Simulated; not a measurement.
A run for the program: R-r2SCAN/def2-TZVPPD on H2O (SMILES O) with ghost functions, monomers drawn apart or pushed together. Files ending in .json are basis or fitting sets from the Basis Set Exchange.

Input:
```yaml
crystal:
  periodic: [false, false, false]
  atoms:
    - {symbol: O, position_ang: [0.26080224, -0.08704100, 0.28512645]}
    - {symbol: H, position_ang: [0.83101260, -0.70921163, -0.17930911]}
    - {symbol: H, position_ang: [-0.61837091, -0.21400304, -0.08751087]}
basis:
  gaussian:
    orbitals: def2-TZVPPD.json
    ghost_atoms:
      - {symbol: C, position_ang: [0.86680098, 0.79606886, 5.20721114]}
      - {symbol: S, position_ang: [0.27398076, -0.83047033, 4.63504696]}
      - {symbol: H, position_ang: [0.17799617, 1.58824028, 4.92103526]}
      - {symbol: H, position_ang: [0.91389925, 0.74591956, 6.29369983]}
      - {symbol: H, position_ang: [1.86143782, 1.00982706, 4.82133562]}
      - {symbol: H, position_ang: [0.29025465, -0.55116395, 3.31792963]}
hamiltonian:
  xc: {name: r2SCAN}
scf: {lower_state_search: off}
```

### Question
What total energy does the run end on?

### Answer
-76.4255 hartree.
